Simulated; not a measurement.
Input file for the program: R-wB97M-V/def2-TZVPPD on CH4S (SMILES CS) with ghost functions. Files ending in .json are basis or fitting sets from the Basis Set Exchange.

Input:
```yaml
crystal:
  periodic: [false, false, false]
  atoms:
    - {symbol: C, position_ang: [0.62421281, -0.96655885, 4.68572055]}
    - {symbol: S, position_ang: [-0.50744862, 0.40297891, 4.27745741]}
    - {symbol: H, position_ang: [1.62774649, -0.77480736, 4.30979810]}
    - {symbol: H, position_ang: [0.66453837, -1.02989886, 5.77185367]}
    - {symbol: H, position_ang: [0.25561601, -1.91311430, 4.29422312]}
    - {symbol: H, position_ang: [-0.40372008, 0.29368044, 2.93320144]}
basis:
  gaussian:
    orbitals: def2-TZVPPD.json
    ghost_atoms:
      - {symbol: N, position_ang: [-0.17450556, 0.03282820, 0.74719307]}
      - {symbol: H, position_ang: [-0.14679783, 0.95387266, 0.32494152]}
      - {symbol: H, position_ang: [0.65866395, -0.46350876, 0.45284551]}
      - {symbol: H, position_ang: [-0.97520889, -0.45671542, 0.36445364]}
hamiltonian:
  xc: {name: wB97M-V}
scf: {lower_state_search: off}
```

The head of its log:

```
WARN dft: RAYON_NUM_THREADS=1 ignored (pool sized by the plan → 1); use --threads N
Functional definition: wB97M-V
these checks for a lower state are left out or cut short: stability, starts, cluster_reference, orbital_swaps, neighbouring_geometries, increment
integrals: 0.19 GiB planned
1061 factors; their error is unknown
integrals: 0.22 GiB planned
323 factors; integrals over basis functions are off by at most 3.7e-5 eV
mean field: 1.50 GiB planned
mean field evaluation 1: about -11935.3156 eV, gradient 2.7e1 eV
mean field evaluation 2: about -11936.0591 eV, gradient 2.0e1 eV
```

Question: Predict the final total energy.

Answer: -438.6748 hartree.
